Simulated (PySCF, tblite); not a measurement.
# CH₂O₂Se, a complex of two parts: NMR shifts, interaction energy, infrared bands, spin-spin couplings and core binding energies, part 2 of 3

tblite 0.8.0 and PySCF 2.14.0. Atoms count from 0, parts from 1.

### Step 6. Counterpoise and decomposition: PBE0-D3(BJ)/def2-TZVPD

Job settings and geometry (Å):

```
{"job": {"kind": "inter", "xc": "PBE0", "basis": "def2-TZVPD", "disp": "d3bj"}, "charge": 0, "multiplicity": 1, "parts": [{"atoms": "0-2", "charge": 0, "multiplicity": 1}, {"atoms": "3-5", "charge": 0, "multiplicity": 1}]}
Se     0.121974     0.266958     0.318647
H      1.034168    -0.575452    -0.465976
H     -1.055625    -0.431202    -0.214116
O      0.889873     3.322725     2.442074
C     -0.246983     3.111039     2.357945
O     -1.384873     2.901062     2.276600
```

With the program's defaults for keys left out, this is: PBE0-D3(BJ)/def2-TZVPD interaction energy, counterpoise and uncorrected, gas phase.

The program printed:

```text
part 1, own basis, geometry of the cluster
coarse grid: 12280 points
cycle   1  E = -2402.4535727353  dE = -9.490e-01  |g| = 2.680e-01  |ddm| = 1.232e+00
cycle   2  E = -2402.4587087262  dE = -5.136e-03  |g| = 1.659e-01  |ddm| = 2.701e-01
cycle   3  E = -2402.4627772290  dE = -4.069e-03  |g| = 1.790e-02  |ddm| = 1.143e-01
cycle   4  E = -2402.4628608351  dE = -8.361e-05  |g| = 5.038e-03  |ddm| = 1.591e-02
cycle   5  E = -2402.4628674129  dE = -6.578e-06  |g| = 1.294e-03  |ddm| = 5.203e-03
final grid: 23824 points
cycle   6  E = -2402.4628841358  dE = -7.110e-08  |g| = 1.405e-03  |ddm| = 2.064e-03
cycle   7  E = -2402.4628841374  dE = -1.598e-09  |g| = 1.497e-03  |ddm| = 1.875e-03
cycle   8  E = -2402.4628843852  dE = -2.478e-07  |g| = 5.059e-05  |ddm| = 8.901e-04
cycle   9  E = -2402.4628843859  dE = -7.412e-10  |g| = 7.673e-06  |ddm| = 4.754e-05
converged SCF energy = -2402.4628843859

part 2, own basis, geometry of the cluster
coarse grid: 3264 points
cycle   1  E = -188.3417023117  dE =  6.364e-01  |g| = 8.424e-01  |ddm| = 1.642e+00
cycle   2  E = -188.1014514792  dE =  2.403e-01  |g| = 1.474e+00  |ddm| = 1.072e+00
cycle   3  E = -188.4668537535  dE = -3.654e-01  |g| = 2.697e-02  |ddm| = 6.457e-01
cycle   4  E = -188.4669534675  dE = -9.971e-05  |g| = 1.119e-02  |ddm| = 2.899e-02
cycle   5  E = -188.4669768399  dE = -2.337e-05  |g| = 2.772e-03  |ddm| = 7.619e-03
cycle   6  E = -188.4669767298  dE =  1.101e-07  |g| = 2.774e-03  |ddm| = 2.367e-03
final grid: 33624 points
cycle   7  E = -188.4672208980  dE =  2.332e-06  |g| = 1.222e-02  |ddm| = 3.595e-02
cycle   8  E = -188.4671524773  dE =  6.842e-05  |g| = 2.328e-02  |ddm| = 1.457e-02
cycle   9  E = -188.4672438278  dE = -9.135e-05  |g| = 2.980e-03  |ddm| = 1.048e-02
cycle  10  E = -188.4672453706  dE = -1.543e-06  |g| = 3.151e-04  |ddm| = 1.383e-03
cycle  11  E = -188.4672453889  dE = -1.833e-08  |g| = 4.349e-05  |ddm| = 1.985e-04
cycle  12  E = -188.4672453893  dE = -3.681e-10  |g| = 2.294e-06  |ddm| = 2.796e-05
converged SCF energy = -188.4672453893

part 1, own basis, relaxed alone
coarse grid: 12280 points
cycle   1  E = -2402.4535745675  dE = -9.500e-01  |g| = 2.680e-01  |ddm| = 1.232e+00
cycle   2  E = -2402.4586817938  dE = -5.107e-03  |g| = 1.660e-01  |ddm| = 2.700e-01
cycle   3  E = -2402.4627644662  dE = -4.083e-03  |g| = 1.815e-02  |ddm| = 1.146e-01
cycle   4  E = -2402.4628506962  dE = -8.623e-05  |g| = 5.079e-03  |ddm| = 1.615e-02
cycle   5  E = -2402.4628573786  dE = -6.682e-06  |g| = 1.300e-03  |ddm| = 5.243e-03
final grid: 23824 points
cycle   6  E = -2402.4628871714  dE = -7.377e-08  |g| = 1.418e-03  |ddm| = 2.023e-03
cycle   7  E = -2402.4628871727  dE = -1.291e-09  |g| = 1.511e-03  |ddm| = 1.890e-03
cycle   8  E = -2402.4628874247  dE = -2.520e-07  |g| = 5.125e-05  |ddm| = 8.978e-04
cycle   9  E = -2402.4628874255  dE = -7.726e-10  |g| = 7.888e-06  |ddm| = 4.779e-05
converged SCF energy = -2402.4628874255

part 2, own basis, relaxed alone
coarse grid: 3264 points
cycle   1  E = -188.3416604440  dE =  6.361e-01  |g| = 8.421e-01  |ddm| = 1.642e+00
cycle   2  E = -188.1015112290  dE =  2.401e-01  |g| = 1.473e+00  |ddm| = 1.075e+00
cycle   3  E = -188.4667324202  dE = -3.652e-01  |g| = 2.694e-02  |ddm| = 6.474e-01
cycle   4  E = -188.4668323652  dE = -9.995e-05  |g| = 1.107e-02  |ddm| = 2.909e-02
cycle   5  E = -188.4668560821  dE = -2.372e-05  |g| = 1.800e-03  |ddm| = 7.486e-03
cycle   6  E = -188.4668565512  dE = -4.691e-07  |g| = 2.123e-04  |ddm| = 1.166e-03
final grid: 33624 points
cycle   7  E = -188.4672278050  dE = -5.122e-06  |g| = 1.038e-02  |ddm| = 3.634e-02
cycle   8  E = -188.4671961976  dE =  3.161e-05  |g| = 1.726e-02  |ddm| = 1.070e-02
cycle   9  E = -188.4672447908  dE = -4.859e-05  |g| = 3.723e-04  |ddm| = 7.227e-03
cycle  10  E = -188.4672448175  dE = -2.673e-08  |g| = 6.485e-05  |ddm| = 2.715e-04
cycle  11  E = -188.4672448182  dE = -6.827e-10  |g| = 2.545e-05  |ddm| = 4.383e-05
converged SCF energy = -188.4672448182

cluster
final grid: 57448 points
cycle   1  E = -2590.9307735867  dE = -6.404e-04  |g| = 1.054e-02  |ddm| = 3.101e-01
cycle   2  E = -2590.9307769917  dE = -3.405e-06  |g| = 1.132e-02  |ddm| = 2.114e-02
cycle   3  E = -2590.9308088773  dE = -3.189e-05  |g| = 4.551e-03  |ddm| = 8.841e-03
cycle   4  E = -2590.9308124437  dE = -3.566e-06  |g| = 9.109e-04  |ddm| = 2.421e-03
cycle   5  E = -2590.9308125927  dE = -1.490e-07  |g| = 3.479e-04  |ddm| = 7.550e-04
cycle   6  E = -2590.9308126069  dE = -1.422e-08  |g| = 9.736e-05  |ddm| = 2.763e-04
cycle   7  E = -2590.9308126084  dE = -1.510e-09  |g| = 2.067e-05  |ddm| = 5.565e-05
cycle   8  E = -2590.9308126085  dE = -6.048e-11  |g| = 2.668e-06  |ddm| = 1.593e-05
converged SCF energy = -2590.9308126085

part 1 in the basis of the cluster
final grid: 57448 points
cycle   1  E = -2402.4629379473  dE = -6.239e-05  |g| = 4.048e-04  |ddm| = 3.207e-01
cycle   2  E = -2402.4629380335  dE = -8.619e-08  |g| = 1.558e-04  |ddm| = 1.158e-02
cycle   3  E = -2402.4629380351  dE = -1.668e-09  |g| = 8.370e-05  |ddm| = 4.916e-04
cycle   4  E = -2402.4629380359  dE = -7.603e-10  |g| = 8.164e-06  |ddm| = 1.399e-04
converged SCF energy = -2402.4629380359

part 2 in the basis of the cluster
final grid: 57448 points
cycle   1  E = -188.4672665152  dE = -2.108e-05  |g| = 2.859e-04  |ddm| = 8.312e-02
cycle   2  E = -188.4672665536  dE = -3.843e-08  |g| = 4.455e-05  |ddm| = 3.437e-03
cycle   3  E = -188.4672665532  dE =  4.157e-10  |g| = 7.156e-05  |ddm| = 1.725e-04
cycle   4  E = -188.4672665540  dE = -8.341e-10  |g| = 5.107e-06  |ddm| = 3.111e-05
converged SCF energy = -188.4672665540

Interaction energy (kcal/mol)
  counterpoise       -1.203
  uncorrected        -1.256
  dispersion part    -0.822
  deformation         0.002
  binding            -1.202

Decomposition of the uncorrected value (kcal/mol)
  electrostatic      -0.968
  Pauli               0.961
  orbital            -0.426
  dispersion         -0.822

Charge of each part in the cluster: 0.001 -0.001
```

It took 10 s on 1 thread of Intel Xeon 6975P-C, shared host; peak memory 0.65 GiB.

In short: -1.20 kcal/mol with counterpoise, basis-set superposition error 0.05.

### Step 7. Interaction energy: MP2/aug-cc-pVTZ

Job settings and geometry (Å):

```
{"job": {"kind": "inter", "xc": "MP2", "basis": "aug-cc-pVTZ"}, "charge": 0, "multiplicity": 1, "parts": [{"atoms": "0-2", "charge": 0, "multiplicity": 1}, {"atoms": "3-5", "charge": 0, "multiplicity": 1}]}
Se     0.121974     0.266958     0.318647
H      1.034168    -0.575452    -0.465976
H     -1.055625    -0.431202    -0.214116
O      0.889873     3.322725     2.442074
C     -0.246983     3.111039     2.357945
O     -1.384873     2.901062     2.276600
```

With the program's defaults for keys left out, this is: MP2/aug-cc-pVTZ interaction energy, counterpoise and uncorrected, gas phase.

The program printed:

```text
part 1, own basis, geometry of the cluster
final grid: 23824 points
cycle   1  E = -2401.0314366464  dE = -1.035e+00  |g| = 1.955e-01  |ddm| = 2.955e+00
cycle   2  E = -2401.0472782413  dE = -1.584e-02  |g| = 6.228e-02  |ddm| = 4.034e-01
cycle   3  E = -2401.0487446892  dE = -1.466e-03  |g| = 1.780e-02  |ddm| = 1.105e-01
cycle   4  E = -2401.0489894700  dE = -2.448e-04  |g| = 5.041e-03  |ddm| = 4.330e-02
cycle   5  E = -2401.0490058966  dE = -1.643e-05  |g| = 1.729e-03  |ddm| = 1.143e-02
cycle   6  E = -2401.0490075223  dE = -1.626e-06  |g| = 3.037e-04  |ddm| = 4.009e-03
cycle   7  E = -2401.0490076090  dE = -8.665e-08  |g| = 4.223e-05  |ddm| = 1.105e-03
cycle   8  E = -2401.0490076107  dE = -1.762e-09  |g| = 9.508e-06  |ddm| = 1.436e-04
cycle   9  E = -2401.0490076108  dE = -9.095e-11  |g| = 1.756e-06  |ddm| = 3.713e-05
converged SCF energy = -2401.0490076108

part 2, own basis, geometry of the cluster
final grid: 33624 points
cycle   1  E = -187.5933735940  dE =  6.664e-01  |g| = 7.755e-01  |ddm| = 3.176e+00
cycle   2  E = -187.6597071676  dE = -6.633e-02  |g| = 5.521e-01  |ddm| = 1.331e+00
cycle   3  E = -187.7089276859  dE = -4.922e-02  |g| = 4.533e-02  |ddm| = 5.712e-01
cycle   4  E = -187.7093988417  dE = -4.712e-04  |g| = 1.186e-02  |ddm| = 6.229e-02
cycle   5  E = -187.7094550695  dE = -5.623e-05  |g| = 2.527e-03  |ddm| = 2.265e-02
cycle   6  E = -187.7094585625  dE = -3.493e-06  |g| = 5.829e-04  |ddm| = 6.249e-03
cycle   7  E = -187.7094586821  dE = -1.196e-07  |g| = 1.684e-04  |ddm| = 1.342e-03
cycle   8  E = -187.7094586875  dE = -5.343e-09  |g| = 7.992e-05  |ddm| = 2.685e-04
cycle   9  E = -187.7094586887  dE = -1.255e-09  |g| = 7.565e-06  |ddm| = 1.057e-04
cycle  10  E = -187.7094586887  dE = -2.072e-11  |g| = 5.299e-07  |ddm| = 1.812e-05
converged SCF energy = -187.7094586887

part 1, own basis, relaxed alone
final grid: 23824 points
cycle   1  E = -2401.0313749346  dE = -1.036e+00  |g| = 1.954e-01  |ddm| = 2.953e+00
cycle   2  E = -2401.0472008657  dE = -1.583e-02  |g| = 6.246e-02  |ddm| = 4.033e-01
cycle   3  E = -2401.0486737182  dE = -1.473e-03  |g| = 1.785e-02  |ddm| = 1.108e-01
cycle   4  E = -2401.0489199094  dE = -2.462e-04  |g| = 5.091e-03  |ddm| = 4.346e-02
cycle   5  E = -2401.0489365549  dE = -1.665e-05  |g| = 1.743e-03  |ddm| = 1.149e-02
cycle   6  E = -2401.0489382313  dE = -1.676e-06  |g| = 3.042e-04  |ddm| = 4.082e-03
cycle   7  E = -2401.0489383183  dE = -8.697e-08  |g| = 4.188e-05  |ddm| = 1.111e-03
cycle   8  E = -2401.0489383200  dE = -1.741e-09  |g| = 9.465e-06  |ddm| = 1.422e-04
cycle   9  E = -2401.0489383201  dE = -9.186e-11  |g| = 1.765e-06  |ddm| = 3.698e-05
converged SCF energy = -2401.0489383201

part 2, own basis, relaxed alone
final grid: 33624 points
cycle   1  E = -187.5933491055  dE =  6.662e-01  |g| = 7.755e-01  |ddm| = 3.175e+00
cycle   2  E = -187.6596833101  dE = -6.633e-02  |g| = 5.521e-01  |ddm| = 1.331e+00
cycle   3  E = -187.7089191536  dE = -4.924e-02  |g| = 4.533e-02  |ddm| = 5.712e-01
cycle   4  E = -187.7093903613  dE = -4.712e-04  |g| = 1.186e-02  |ddm| = 6.229e-02
cycle   5  E = -187.7094465971  dE = -5.624e-05  |g| = 2.526e-03  |ddm| = 2.266e-02
cycle   6  E = -187.7094500916  dE = -3.495e-06  |g| = 5.743e-04  |ddm| = 6.249e-03
cycle   7  E = -187.7094502121  dE = -1.204e-07  |g| = 1.166e-04  |ddm| = 1.342e-03
cycle   8  E = -187.7094502160  dE = -3.934e-09  |g| = 1.341e-05  |ddm| = 2.534e-04
cycle   9  E = -187.7094502161  dE = -7.287e-11  |g| = 1.035e-06  |ddm| = 3.497e-05
converged SCF energy = -187.7094502161

cluster
final grid: 6952 points
cycle   1  E = -2588.7580373215  dE = -4.381e-04  |g| = 6.728e-03  |ddm| = 2.050e-01
cycle   2  E = -2588.7580592968  dE = -2.198e-05  |g| = 2.022e-03  |ddm| = 2.801e-02
cycle   3  E = -2588.7580611297  dE = -1.833e-06  |g| = 1.036e-03  |ddm| = 5.482e-03
cycle   4  E = -2588.7580614436  dE = -3.139e-07  |g| = 3.551e-04  |ddm| = 2.096e-03
cycle   5  E = -2588.7580614820  dE = -3.848e-08  |g| = 8.942e-05  |ddm| = 6.332e-04
cycle   6  E = -2588.7580614858  dE = -3.725e-09  |g| = 2.642e-05  |ddm| = 2.223e-04
cycle   7  E = -2588.7580614861  dE = -3.556e-10  |g| = 6.547e-06  |ddm| = 7.521e-05
converged SCF energy = -2588.7580614861

part 1 in the basis of the cluster
final grid: 6952 points
cycle   1  E = -2401.0490222685  dE = -2.110e-05  |g| = 7.375e-04  |ddm| = 1.303e-01
cycle   2  E = -2401.0490224632  dE = -1.947e-07  |g| = 9.850e-05  |ddm| = 1.441e-02
cycle   3  E = -2401.0490224674  dE = -4.127e-09  |g| = 2.871e-05  |ddm| = 2.068e-03
cycle   4  E = -2401.0490224675  dE = -1.032e-10  |g| = 4.594e-06  |ddm| = 1.419e-04
converged SCF energy = -2401.0490224675

part 2 in the basis of the cluster
final grid: 6952 points
cycle   1  E = -187.7094954237  dE = -3.651e-05  |g| = 1.102e-03  |ddm| = 1.264e-01
cycle   2  E = -187.7094959370  dE = -5.132e-07  |g| = 1.539e-04  |ddm| = 1.289e-02
cycle   3  E = -187.7094959490  dE = -1.204e-08  |g| = 1.165e-05  |ddm| = 1.871e-03
cycle   4  E = -187.7094959491  dE = -7.753e-11  |g| = 1.906e-06  |ddm| = 9.376e-05
converged SCF energy = -187.7094959491

Interaction energy (kcal/mol)
  counterpoise       -1.195
  uncorrected        -1.735
  dispersion part     0.000
  deformation        -0.009
  binding            -1.204

Decomposition of the uncorrected value (kcal/mol)
  electrostatic      -1.150
  Pauli               1.690
  orbital            -0.290
  dispersion          0.000
  correlation        -1.985

Charge of each part in the cluster: -0.000 0.000
```

Wall time 7 s (1 thread of Intel Xeon 6975P-C, shared host); peak memory 0.5 GiB.

Counterpoise interaction energy: -1.20 kcal/mol.

### Step 8. Infrared spectrum: PBE0-D3(BJ)/def2-SVPD

Job settings and geometry (Å):

```
{"job": {"kind": "irdft", "xc": "PBE0", "basis": "def2-SVPD", "disp": "d3bj", "grid": 2}, "charge": 0, "multiplicity": 1, "parts": [{"atoms": "0-2", "charge": 0, "multiplicity": 1}, {"atoms": "3-5", "charge": 0, "multiplicity": 1}]}
Se     0.121974     0.266958     0.318647
H      1.034168    -0.575452    -0.465976
H     -1.055625    -0.431202    -0.214116
O      0.889873     3.322725     2.442074
C     -0.246983     3.111039     2.357945
O     -1.384873     2.901062     2.276600
```

Method: PBE0-D3(BJ)/def2-SVPD harmonic vibrations by differences of gradients, gas phase.

The program printed:

```text
coarse grid: 27816 points
cycle   1  E = -2590.3029100081  dE = -3.373e-01  |g| = 8.208e-01  |ddm| = 2.894e+00
cycle   2  E = -2590.0809333545  dE =  2.220e-01  |g| = 1.398e+00  |ddm| = 1.682e+00
cycle   3  E = -2590.4306159108  dE = -3.497e-01  |g| = 4.288e-02  |ddm| = 1.102e+00
cycle   4  E = -2590.4310268821  dE = -4.110e-04  |g| = 1.814e-02  |ddm| = 7.887e-02
cycle   5  E = -2590.4311194427  dE = -9.256e-05  |g| = 9.109e-03  |ddm| = 3.138e-02
cycle   6  E = -2590.4311294947  dE = -1.005e-05  |g| = 4.700e-03  |ddm| = 9.238e-03
cycle   7  E = -2590.4311338274  dE = -4.333e-06  |g| = 7.428e-04  |ddm| = 3.949e-03
final grid: 57448 points
cycle   8  E = -2590.4311389923  dE =  2.328e-07  |g| = 1.334e-03  |ddm| = 1.841e-03
cycle   9  E = -2590.4311376853  dE =  1.307e-06  |g| = 2.931e-03  |ddm| = 3.015e-03
cycle  10  E = -2590.4311393059  dE = -1.621e-06  |g| = 2.594e-04  |ddm| = 2.135e-03
cycle  11  E = -2590.4311393162  dE = -1.035e-08  |g| = 4.518e-05  |ddm| = 2.143e-04
cycle  12  E = -2590.4311393166  dE = -3.424e-10  |g| = 3.311e-06  |ddm| = 3.499e-05
converged SCF energy = -2590.4311393166

mode    cm-1     km/mol
  1     -82.1     14.04
  2     -11.0      2.41
  3      45.2      0.02
  4      79.6      2.10
  5     107.8      0.03
  6     678.0     53.45
  7     682.7     26.98
  8    1060.7      4.43
  9    1411.6      0.02
 10    2468.6      6.46
 11    2485.8     14.22
 12    2500.2    604.19
```

Wall time 2.5 min (1 thread of Intel Xeon 6975P-C, shared host); peak memory 0.57 GiB.

The strongest bands and the atoms that carry them:

```
cm⁻¹  km/mol                      atoms
 678    53.5  C4 73 %, O3 14 %, O5 14 %
 683    27.0  C4 73 %, O5 14 %, O3 14 %
1061     4.4           H1 49 %, H2 49 %
2469     6.5           H2 53 %, H1 45 %
2486    14.2           H1 51 %, H2 43 %
2500   604.2  C4 70 %, O3 13 %, O5 13 %
```

Strongest bands of the parts alone (cm⁻¹, km/mol): part 1: 1060 (3), 2463 (6), 2480 (6); part 2: 684 (33), 684 (33), 2501 (717).

On forming the cluster at 298.15 K and 1 atm (harmonic, kcal/mol): zero-point energy +0.34, all enthalpy terms beyond the electronic energy -0.27, −TΔS +7.44. 2 imaginary modes are left out of these sums, so they are not to be used.

### Step 9. Spin-spin couplings: B3LYP/pcSseg-1+pcJ-1

Job settings and geometry (Å):

```
{"job": {"kind": "j", "xc": "B3LYP", "basis": "pcJ-1"}, "charge": 0, "multiplicity": 1, "parts": [{"atoms": "0-2", "charge": 0, "multiplicity": 1}, {"atoms": "3-5", "charge": 0, "multiplicity": 1}]}
Se     0.121974     0.266958     0.318647
H      1.034168    -0.575452    -0.465976
H     -1.055625    -0.431202    -0.214116
O      0.889873     3.322725     2.442074
C     -0.246983     3.111039     2.357945
O     -1.384873     2.901062     2.276600
```

Level: B3LYP/pcJ-1 Se:pcSseg-1 indirect spin-spin coupling, non-relativistic, gas phase.

The program printed:

```text
coarse grid: 27816 points
cycle   1  E = -2590.9727476777  dE = -4.258e-01  |g| = 1.144e+00  |ddm| = 2.236e+00
cycle   2  E = -2590.6643666928  dE =  3.084e-01  |g| = 1.702e+00  |ddm| = 1.068e+00
cycle   3  E = -2591.1247211567  dE = -4.604e-01  |g| = 2.222e-01  |ddm| = 7.561e-01
cycle   4  E = -2591.1317461031  dE = -7.025e-03  |g| = 4.350e-02  |ddm| = 1.040e-01
cycle   5  E = -2591.1318904324  dE = -1.443e-04  |g| = 1.551e-02  |ddm| = 2.301e-02
cycle   6  E = -2591.1319255563  dE = -3.512e-05  |g| = 6.641e-03  |ddm| = 1.002e-02
cycle   7  E = -2591.1319331925  dE = -7.636e-06  |g| = 7.781e-04  |ddm| = 3.840e-03
final grid: 57448 points
cycle   8  E = -2591.1319149624  dE =  4.308e-08  |g| = 1.051e-03  |ddm| = 1.701e-03
cycle   9  E = -2591.1319145386  dE =  4.237e-07  |g| = 1.920e-03  |ddm| = 1.825e-03
cycle  10  E = -2591.1319150927  dE = -5.541e-07  |g| = 4.724e-04  |ddm| = 1.060e-03
cycle  11  E = -2591.1319151294  dE = -3.667e-08  |g| = 4.620e-05  |ddm| = 2.720e-04
cycle  12  E = -2591.1319151298  dE = -3.829e-10  |g| = 2.034e-05  |ddm| = 3.624e-05
converged SCF energy = -2591.1319151298

Indirect spin-spin couplings (Hz)
  i      j    bonds     total        FC       PSO       DSO        SD
  1 H    2 H    2    -11.303   -10.971     1.311    -1.764     0.121
  1 H    4 C   99     -0.469    -0.057     0.106    -0.516    -0.003
  1 H    5 O   99     -0.917    -1.163    -0.089     0.337    -0.003
  2 H    3 O   99     -0.222    -0.411    -0.070     0.268    -0.009
  2 H    4 C   99     -0.302    -0.033     0.053    -0.322    -0.000
  3 O    4 C    1     19.376    17.436     5.104    -0.082    -3.082
  3 O    5 O    2      3.406    -6.757     3.526    -0.086     6.723
  4 C    5 O    1     19.411    17.345     5.156    -0.084    -3.006

== part 1 alone, relaxed ==
coarse grid: 12280 points
cycle   1  E = -2402.5235909846  dE = -1.068e+00  |g| = 6.876e-01  |ddm| = 1.381e+00
cycle   2  E = -2402.5317194605  dE = -8.128e-03  |g| = 3.702e-01  |ddm| = 2.999e-01
cycle   3  E = -2402.5391364849  dE = -7.417e-03  |g| = 6.027e-02  |ddm| = 1.415e-01
cycle   4  E = -2402.5393908678  dE = -2.544e-04  |g| = 8.728e-03  |ddm| = 3.912e-02
cycle   5  E = -2402.5394064366  dE = -1.557e-05  |g| = 1.552e-03  |ddm| = 1.337e-02
cycle   6  E = -2402.5394072085  dE = -7.720e-07  |g| = 1.513e-04  |ddm| = 1.886e-03
final grid: 23824 points
cycle   7  E = -2402.5393937523  dE = -5.427e-09  |g| = 1.036e-04  |ddm| = 3.189e-04
cycle   8  E = -2402.5393937538  dE = -1.457e-09  |g| = 9.087e-05  |ddm| = 2.085e-04
cycle   9  E = -2402.5393937553  dE = -1.578e-09  |g| = 9.996e-06  |ddm| = 7.916e-05
cycle  10  E = -2402.5393937553  dE =  6.821e-12  |g| = 7.444e-07  |ddm| = 6.611e-06
converged SCF energy = -2402.5393937553

Indirect spin-spin couplings (Hz)
  i      j    bonds     total        FC       PSO       DSO        SD
  1 H    2 H    2    -11.602   -11.357     1.365    -1.732     0.122

== part 2 alone, relaxed ==
coarse grid: 3264 points
cycle   1  E = -188.4045769136  dE =  6.312e-01  |g| = 9.126e-01  |ddm| = 1.755e+00
cycle   2  E = -188.0887469539  dE =  3.158e-01  |g| = 1.659e+00  |ddm| = 1.027e+00
cycle   3  E = -188.5479052879  dE = -4.592e-01  |g| = 3.862e-02  |ddm| = 6.706e-01
cycle   4  E = -188.5481132646  dE = -2.080e-04  |g| = 1.688e-02  |ddm| = 3.281e-02
cycle   5  E = -188.5481689438  dE = -5.568e-05  |g| = 1.850e-03  |ddm| = 1.031e-02
cycle   6  E = -188.5481693862  dE = -4.425e-07  |g| = 2.228e-04  |ddm| = 6.808e-04
final grid: 33624 points
cycle   7  E = -188.5921861180  dE = -8.181e-05  |g| = 5.703e-03  |ddm| = 7.003e-03
cycle   8  E = -188.5921767029  dE =  9.415e-06  |g| = 9.239e-03  |ddm| = 5.418e-03
cycle   9  E = -188.5921904026  dE = -1.370e-05  |g| = 5.427e-04  |ddm| = 3.770e-03
cycle  10  E = -188.5921904520  dE = -4.937e-08  |g| = 8.440e-05  |ddm| = 2.421e-04
cycle  11  E = -188.5921904526  dE = -6.453e-10  |g| = 6.243e-05  |ddm| = 6.456e-05
cycle  12  E = -188.5921904533  dE = -6.754e-10  |g| = 1.052e-05  |ddm| = 3.206e-05
converged SCF energy = -188.5921904533

Indirect spin-spin couplings (Hz)
  i      j    bonds     total        FC       PSO       DSO        SD
  0 O    1 C    1     20.033    17.972     5.146    -0.067    -3.018
  0 O    2 O    2      3.570    -6.750     3.592    -0.092     6.820
  1 C    2 O    1     20.034    17.973     5.146    -0.067    -3.018
```

Run time: 11 s. Hardware: 1 thread of Intel Xeon 6975P-C, shared host; peak memory 0.72 GiB.

Couplings of 1 Hz or more over one to four bonds, nine at most for each number (isotopes 13C, 1H, 17O):

```
 pair  bonds  J (Hz)  Fermi contact (Hz)
C4–O5      1    19.4                17.3
O3–C4      1    19.4                17.4
H1–H2      2   -11.3               -11.0
O3–O5      2     3.4                -6.8
```

The response was solved for the nuclei of C, H, O alone, so couplings that need other nuclei can be missing.

Quadrupole couplings from the field gradients of the same density:

```
atom  isotope  eQq/h (MHz)     η
  O5      17O       -4.160  0.01
  O3      17O       -4.113  0.01
```

What binding changes (parts relaxed alone, same level, their own basis):

```
 pair  alone (Hz)  in the cluster  change (Hz)
O3–C4        20.0            19.4         -0.7
C4–O5        20.0            19.4         -0.6
H1–H2       -11.6           -11.3         +0.3
O3–O5         3.6             3.4         -0.2
```

(Continued in part 3 of 3.)
